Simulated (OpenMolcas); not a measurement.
**[AlH3]− (SMILES [AlH3-]): a chain of runs**

Wanted: a series of 9 runs (ROHF/pcseg-0, CASSCF(7,7)/pcseg-0, CASPT2(7,7)/pcseg-0, CASPT2[IPEA 0](7,7)/pcseg-0, SC-NEVPT2(7,7)/pcseg-0, PC-NEVPT2(7,7)/pcseg-0, MC-PDFT[tPBE](7,7)/pcseg-0, MRCI(7,7)/pcseg-0, and more) of [AlH3]−. 

The calculation is run with OpenMolcas 26.06.

## 1. Starting point

The species is [AlH3]− (4 atoms), meant as a doublet with charge -1. SMILES: `[AlH3-]`. The Al1–H4 distance was set to 2.949 Å, away from the relaxed value. At this shape a bond of the SMILES string is far longer than usual.

Bond lengths: Al1–H2 1.684 Å, Al1–H3 1.685 Å. Angles: H2–Al1–H3 101.1°.

## 2. The energy at ROHF/pcseg-0 (run 1)

File step1.inp:

```
&gateway
  baslib
  $CurrDir
  coord
  4
  bohr
  Al    -2.00557389     2.25074318     0.35539890
  H     -0.80941505     2.81524217     3.24989241
  H     -4.25255274     0.09794828     1.03146732
  H      1.96389788    -0.99316446    -1.82866907
  basis
  pcseg-0
  group
  NoSym

&seward

&scf
  uhf
  charge
  -1
  spin
  2
  prorbitals
  1 1

&rasscf
  fileorb
  $Project.UnaOrb
  spin
  2
  nactel
  1 0 0
  inactive
  8
  ras2
  1
  outorbitals
  Canonical
  orblisting
  Nothing
```

The basis set pcseg-0 is read from a file made from the Basis Set Exchange's data (not shown).

The run is started by

```console
$ export MOLCAS_MEM=1860
$ pymolcas step1.inp > step1.log
```

What it wrote:

```text
--- Start Module: gateway ---
[...]
--- Stop Module: gateway /rc=_RC_ALL_IS_WELL_ ---
[...]
      Basis functions           19
[...]
--- Start Module: scf ---
[...]
       Convergence after  20 Iterations
[...]
::    Total SCF energy                               -243.2216499791
[...]
      Total spin, S                                     0.6131900638
[...]
--- Stop Module: scf /rc=_RC_ALL_IS_WELL_ ---
--- Start Module: rasscf ---
[...]
      Number of active orbitals                  1
[...]
      Spin quantum number                      0.5
[...]
      Active orbitals                            1
[...]
      Number of CSFs                             1
[...]
      Number of root(s) required                 1
[...]
      Convergence after 18 iterations
[...]
      printout of CI-coefficients larger than  0.05 for root  1
      energy=    -243.217856
      conf/sym  1     Coeff  Weight
             1  u   1.00000 1.00000
      Natural orbitals and occupation numbers for root  1
      sym 1:   1.000000
      ************************************************************************************************************************
      *                                                    Final results                                                     *
[...]
::    RASSCF root number  1 Total energy:   -243.21785578
[...]
      Total electronic charge=   17.000000
      Total            charge=   -1.000000
[...]
      Dipole Moment (debye):
      Origin of the operator (angstrom)=   -1.0094    1.1052    0.2127
                   X= -4.7533E+00               Y=  5.1840E+00               Z=  1.0310E+00           Total=  7.1085E+00
      Center of Charge (angstrom)
[...]
--- Stop Module: rasscf /rc=_RC_ALL_IS_WELL_ ---
[...]
```

Run time: 3.6 s. Hardware: 1 thread of Intel Xeon Platinum 8259CL at 2.50GHz (Skylake/Cascade Lake), shared host; peak memory 0.37 GiB.

## 3. The energy at CASSCF(7,7)/pcseg-0 (run 2)

File step2.input:

```
* AlH3 CASSCF

&gateway
 baslib = $CurrDir
 coord
 4
 bohr
 Al    -2.00557389     2.25074318     0.35539890
 H     -0.80941505     2.81524217     3.24989241
 H     -4.25255274     0.09794828     1.03146732
 H      1.96389788    -0.99316446    -1.82866907
 basis = pcseg-0
 group = NoSym

&seward

&rasscf
 fileorb = $CurrDir/step1.RasOrb
 spin = 2
 nactel = 7 0 0
 inactive = 5
 ras2 = 7
 orblisting = Nothing
```

The basis set pcseg-0 is read from a file made from the Basis Set Exchange's data (not shown).

The run is started by

```console
$ export MOLCAS_MEM=1860
$ pymolcas step2.input > step2.log
```

What it wrote:

```text
--- Start Module: gateway ---
[...]
--- Stop Module: gateway /rc=_RC_ALL_IS_WELL_ ---
--- Start Module: seward ---
[...]
      Basis functions           19
--- Stop Module: seward /rc=_RC_ALL_IS_WELL_ ---
--- Start Module: rasscf ---
[...]
      Number of active orbitals                  7
[...]
      Spin quantum number                      0.5
[...]
      Active orbitals                            7
[...]
      Number of CSFs                           784
[...]
      Number of root(s) required                 1
[...]
      Convergence after 14 iterations
[...]
      printout of CI-coefficients larger than  0.05 for root  1
      energy=    -243.274424
      conf/sym  1111111     Coeff  Weight
             1  222u000  -0.95591 0.91377
            17  2202u00  -0.11056 0.01222
            53  22u0200   0.06561 0.00430
            80  220u200  -0.19919 0.03968
           110  202u020  -0.05984 0.00358
           115  202u002  -0.05953 0.00354
[...]
      Natural orbitals and occupation numbers for root  1
      sym 1:   1.979326   1.967838   1.885595   1.009889   0.107040   0.023908   0.026405
      ************************************************************************************************************************
      *                                                    Final results                                                     *
[...]
::    RASSCF root number  1 Total energy:   -243.27442368
[...]
      Total electronic charge=   17.000000
      Total            charge=   -1.000000
[...]
      Dipole Moment (debye):
      Origin of the operator (angstrom)=   -1.0094    1.1052    0.2127
                   X= -3.1209E+00               Y=  3.5429E+00               Z=  5.0790E-01           Total=  4.7487E+00
      Center of Charge (angstrom)
[...]
--- Stop Module: rasscf /rc=_RC_ALL_IS_WELL_ ---
[...]
```

It took 3.3 s on 1 thread of Intel Xeon Platinum 8259CL at 2.50GHz (Skylake/Cascade Lake), shared host; peak memory 0.37 GiB.

Runs 3 to 7 aren't shown in full; the table further down has their settings and results.

## 4. A single-point energy at MRCI(7,7)/pcseg-0 (run 8)

File step8.input:

```
* AlH3 MRCI
>>> EXPORT MOLCAS_PRINT=2

&GATEWAY
  BasLib
  $CurrDir
  Coord
  4
  bohr
  Al    -2.00557389     2.25074318     0.35539890
  H     -0.80941505     2.81524217     3.24989241
  H     -4.25255274     0.09794828     1.03146732
  H      1.96389788    -0.99316446    -1.82866907
  Basis
  pcseg-0
  Group
  NoSym

&SEWARD

&RASSCF
  FileOrb
  $CurrDir/step2.RasOrb
  Spin
  2
  Nactel
  7 0 0
  Inactive
  5
  Ras2
  7
  OrbListing
  Nothing

&MOTRA
  LumOrb
  Frozen
  5

&GUGA
  Electrons
  7
  Spin
  2
  Inactive
  0
  Active
  7
  CIAll
  1

&MRCI
  SDCI
```

The basis set pcseg-0 is read from a file made from the Basis Set Exchange's data (not shown).

The run is started by

```console
$ export MOLCAS_MEM=1860
$ pymolcas step8.input > step8.log
```

What it wrote:

```text
--- Start Module: gateway ---
[...]
--- Stop Module: gateway /rc=_RC_ALL_IS_WELL_ ---
[...]
      Basis functions           19
[...]
      Number of active orbitals                  7
[...]
      Spin quantum number                      0.5
[...]
      Active orbitals                            7
[...]
      Number of CSFs                           784
[...]
      Number of root(s) required                 1
[...]
      Convergence after  7 iterations
[...]
      printout of CI-coefficients larger than  0.05 for root  1
      energy=    -243.274424
      conf/sym  1111111     Coeff  Weight
             1  222u000   0.95592 0.91378
            17  2202u00   0.11055 0.01222
            53  22u0200  -0.06560 0.00430
            80  220u200   0.19916 0.03967
           110  202u020   0.05983 0.00358
           115  202u002   0.05953 0.00354
[...]
      Natural orbitals and occupation numbers for root  1
      sym 1:   1.979328   1.967840   1.885623   1.009888   0.107012   0.023905   0.026405
      ************************************************************************************************************************
      *                                                    Final results                                                     *
[...]
::    RASSCF root number  1 Total energy:   -243.27442368
[...]
      Dipole Moment (debye):
      Origin of the operator (angstrom)=   -1.0094    1.1052    0.2127
                   X= -3.1217E+00               Y=  3.5436E+00               Z=  5.0826E-01           Total=  4.7498E+00
      Center of Charge (angstrom)
[...]
      *** WARNING: Default frozen orbitals is overwritten by user input.
      *** Default values:   2
[...]
--- Start Module: guga ---
[...]
--- Stop Module: guga /rc=_RC_ALL_IS_WELL_ ---
--- Start Module: mrci ---
[...]
       (But an ACPF correction will be computed)
       USE THE DEFAULT ACPF G-VALUE GFAC=  0.28571428571428570
[...]
      Total electronic charge=   17.000000
      Total            charge=   -1.000000
[...]
     ACPF CORRECTION:     -0.00016433
[...]
  CI State   1     Total energy:   -243.29089606     QDav:     -0.00023099     QACPF:     -0.00016433
[...]
--- Stop Module: mrci /rc=_RC_ALL_IS_WELL_ ---
[...]
```

It took 9.9 s on 1 thread of Intel Xeon Platinum 8259CL at 2.50GHz (Skylake/Cascade Lake), shared host; peak memory 0.37 GiB.

## 5. The energy at MRACPF(7,7)/pcseg-0 (run 9)

File step9.inp:

```
&GATEWAY
 BasLib=$CurrDir
 Coord
 4
 bohr
 Al    -2.00557389     2.25074318     0.35539890
 H     -0.80941505     2.81524217     3.24989241
 H     -4.25255274     0.09794828     1.03146732
 H      1.96389788    -0.99316446    -1.82866907
 Basis=pcseg-0
 Group=NoSym

&SEWARD

&RASSCF
 FileOrb=$CurrDir/step2.RasOrb
 Spin=2
 Nactel=7 0 0
 Inactive=5
 Ras2=7
 OrbListing=Nothing

&MOTRA
 LumOrb
 Frozen=5

&GUGA
 Electrons=7
 Spin=2
 Inactive=0
 Active=7
 CIAll=1

&MRCI
 ACPF
```

The basis set pcseg-0 is read from a file made from the Basis Set Exchange's data (not shown).

The run is started by

```console
$ export MOLCAS_MEM=1860
$ pymolcas step9.inp > step9.log
```

What it wrote:

```text
--- Start Module: gateway ---
[...]
--- Stop Module: gateway /rc=_RC_ALL_IS_WELL_ ---
[...]
      Basis functions           19
[...]
      Number of active orbitals                  7
[...]
      Spin quantum number                      0.5
[...]
      Active orbitals                            7
[...]
      Number of CSFs                           784
[...]
      Number of root(s) required                 1
[...]
      Convergence after  7 iterations
[...]
      printout of CI-coefficients larger than  0.05 for root  1
      energy=    -243.274424
      conf/sym  1111111     Coeff  Weight
             1  222u000   0.95592 0.91378
            17  2202u00   0.11055 0.01222
            53  22u0200  -0.06560 0.00430
            80  220u200   0.19916 0.03967
           110  202u020   0.05983 0.00358
           115  202u002   0.05953 0.00354
[...]
      Natural orbitals and occupation numbers for root  1
      sym 1:   1.979328   1.967840   1.885623   1.009888   0.107012   0.023905   0.026405
      ************************************************************************************************************************
      *                                                    Final results                                                     *
[...]
::    RASSCF root number  1 Total energy:   -243.27442368
[...]
      Dipole Moment (debye):
      Origin of the operator (angstrom)=   -1.0094    1.1052    0.2127
                   X= -3.1217E+00               Y=  3.5436E+00               Z=  5.0826E-01           Total=  4.7498E+00
      Center of Charge (angstrom)
[...]
      *** WARNING: Default frozen orbitals is overwritten by user input.
      *** Default values:   2
[...]
--- Start Module: guga ---
[...]
--- Stop Module: guga /rc=_RC_ALL_IS_WELL_ ---
--- Start Module: mrci ---
[...]
       USE THE DEFAULT ACPF G-VALUE GFAC=  0.28571428571428570
[...]
      Total electronic charge=   17.000000
      Total            charge=   -1.000000
[...]
  ACPF State   1     Total energy:   -243.29106240
[...]
--- Stop Module: mrci /rc=_RC_ALL_IS_WELL_ ---
[...]
```

It took 11 s on 1 thread of Intel Xeon Platinum 8259CL at 2.50GHz (Skylake/Cascade Lake), shared host; peak memory 0.37 GiB.

## 6. The series

| run | level | active rule | inactive | energy (Eh) | wall time |
| --- | --- | --- | --- | --- | --- |
| 1 | ROHF/pcseg-0 | – | – | -243.217856 | 3.6 s |
| 2 | CASSCF(7,7)/pcseg-0 | full valence | 5 | -243.274424 | 3.3 s |
| 3 | CASPT2(7,7)/pcseg-0 | full valence | 5 | -243.286431 | 2.9 s |
| 4 | CASPT2[IPEA 0](7,7)/pcseg-0 | full valence | 5 | -243.287059 | 3.9 s |
| 5 | SC-NEVPT2(7,7)/pcseg-0 | full valence | 5 | -243.285179 | 3.6 s |
| 6 | PC-NEVPT2(7,7)/pcseg-0 | full valence | 5 | -243.285405 | 3.3 s |
| 7 | MC-PDFT[tPBE](7,7)/pcseg-0 | full valence | 5 | -243.689428 | 3.6 s |
| 8 | MRCI(7,7)/pcseg-0 | full valence | 5 | -243.290896 | 9.9 s |
| 9 | MRACPF(7,7)/pcseg-0 | full valence | 5 | -243.291062 | 11 s |

## 7. Results

| quantity | value |
| --- | --- |
| run 9, MRACPF(7,7)/pcseg-0: total energy | -243.29106 Eh |

Below the ROHF energy at the same shape and in the same basis (pcseg-0): CASSCF(7,7) -56.6 mEh; CASPT2(7,7) -68.6 mEh; CASPT2[IPEA 0](7,7) -69.2 mEh; SC-NEVPT2(7,7) -67.3 mEh; PC-NEVPT2(7,7) -67.5 mEh; MRCI(7,7) -73.0 mEh. Active-space methods hold only the correlation inside their space unless a perturbation or CI step follows. All runs together took 45 s, the longest 11 s.
